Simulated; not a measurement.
# Counterpoise correction, worked out

The pair of CH$_{4}$ (SMILES C, atoms 1–5) and CH$_{2}$F$_{2}$ (SMILES FCF, atoms 6–10), both closed shells, in one local arrangement (a lower one may exist), relaxed at PBE0-D4/def2-TZVP:

```
10
angstrom
C 0.1225 0.0525 -1.7931
H -0.3028 0.9132 -1.2774
H 0.9740 -0.3236 -1.2266
H 0.4533 0.3532 -2.7869
H -0.6313 -0.7296 -1.8884
F 1.1546 -0.3162 1.6788
C -0.1744 -0.1055 1.8096
F -0.4230 1.2091 1.6161
H -0.6989 -0.6796 1.0414
H -0.4741 -0.3737 2.8265
```

Program: an electronic-structure code. Basis: def2-TZVPPD. Cores are frozen in the correlated methods.

CCSD(T) total energies in eV:

| system | geometry | basis functions | energy |
| --- | --- | --- | --- |
| pair | pair | all | -7596.26199 |
| CH$_{4}$ | as in the pair | all (partner as ghosts) | -1100.41668 |
| CH$_{2}$F$_{2}$ | as in the pair | all (partner as ghosts) | -6495.80699 |
| CH$_{4}$ | as in the pair | its own | -1100.41218 |
| CH$_{2}$F$_{2}$ | as in the pair | its own | -6495.79778 |
| CH$_{4}$ | free (PBE0-D4 minimum) | its own | -1100.41235 |
| CH$_{2}$F$_{2}$ | free (PBE0-D4 minimum) | its own | -6495.79739 |

Task: Work out the interaction energy with and without the counterpoise correction, the superposition error, and the binding energy from the relaxed fragments.

Result: Without correction: -7596.26199 − (-1100.41218) − (-6495.79778) = -0.05203 eV.
With correction (each fragment in the whole basis): -7596.26199 − (-1100.41668) − (-6495.80699) = -0.03832 eV = -0.88 kcal/mol.
The superposition error is the difference, 0.01371 eV, 26 % of the uncorrected value: each fragment borrows its partner's functions.
Deformation from the free shapes: 0.00017 eV for CH$_{4}$ and -0.00039 eV for CH$_{2}$F$_{2}$ (a small negative value is possible, since the free shapes are minima of another method).
Binding energy from relaxed fragments: -0.03832 + 0.00017 + (-0.00039) = -0.03854 eV = -0.89 kcal/mol (electronic, without zero-point energy; negative means bound). For comparison, the corrected interaction energy by CCSD(T) at an estimated basis limit (MP2 extrapolated from triple and quadruple zeta, plus CCSD(T) − MP2 in triple zeta) is -0.044 eV; triple zeta with the correction binds less.

T1 diagnostic: at most 0.012.

For scale, one of the runs: CCSD(T)/def2-TZVPPD, 256 basis functions, launched by `dft run in.yaml --threads 4 --pin off --events-out ev --progress --plain --max-ram 9574MiB`. Hardware: 4 CPU threads of an Arm Neoverse V1, shared host. Wall time 2.5 min; peak host memory 6.2 GiB.
